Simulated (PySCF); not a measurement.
**The first ionisation energy along the halogens**

Calculated with PySCF 2.14 from differences of total energies of unrestricted determinants, without spin-orbit coupling. Values in eV. The last column holds reference values (NIST; (s) semi-empirical, (t) theoretical, else measured). Unmarked ones compare directly (S terms, centres of terms, or small fine structure); those marked * lie between the lowest fine-structure levels and include a spin-orbit shift.

| element | configurations | LDA | PBE | PBE0 | MP2 (valence) | MP2 (valence and next inner shell) | SCS-MP2 (valence and next inner shell) | reference |
| --- | --- | --- | --- | --- | --- | --- | --- | --- |
| F (aug-cc-pCVTZ-DK with one added diffuse shell each of s, p, d, f type, spin-free X2C) | [He] 2s2 2p5 → [He] 2s2 2p4 | 17.960 | 17.656 | 17.446 | 17.305 | 17.321 | 17.303 | 17.427 |
| Cl (aug-cc-pCVTZ-DK with one added diffuse shell each of s, p, d, f type, spin-free X2C) | [Ne] 3s2 3p5 → [Ne] 3s2 3p4 | 13.190 | 12.962 | 12.943 | 12.754 | 12.771 | 12.766 | 12.974 |
| I (aug-cc-pwCVTZ-DK3 with one added diffuse shell each of s, p, d, f type, spin-free X2C) | [Kr] 4d10 5s2 5p5 → [Kr] 4d10 5s2 5p4 | 10.806 | 10.515 | 10.536 | 10.301 | 10.437 | 10.397 | 10.519 |
| At (aug-cc-pwCVTZ-DK3 with one added diffuse shell each of s, d, f type, spin-free X2C) | [Xe] 4f14 5d10 6s2 6p5 → [Xe] 4f14 5d10 6s2 6p4 | 10.272 | 9.956 | 9.968 | 9.709 | 9.895 | 9.838 | 9.318 * |

```tsv
method	elements	mean error (eV)	mean absolute error (eV)	largest error (eV)
LDA	3	0.346	0.346	0.533
PBE	3	0.071	0.082	0.229
PBE0	3	0.002	0.022	-0.030
MP2 (valence)	3	-0.186	0.186	-0.220
MP2 (valence and next inner shell)	3	-0.130	0.130	-0.203
SCS-MP2 (valence and next inner shell)	3	-0.151	0.151	-0.208
```

For At a determinant mixes LS terms or the coupling is close to jj, so these rows are model values.

Errors include the incompleteness of the basis and the frozen core.

"Valence" correlates the outer s and p shells and, in groups 3 to 12 and the f block, the outer d or f shell, open or full, or the next shell where the ion has no valence electron left; the wider scheme adds the next inner shell.
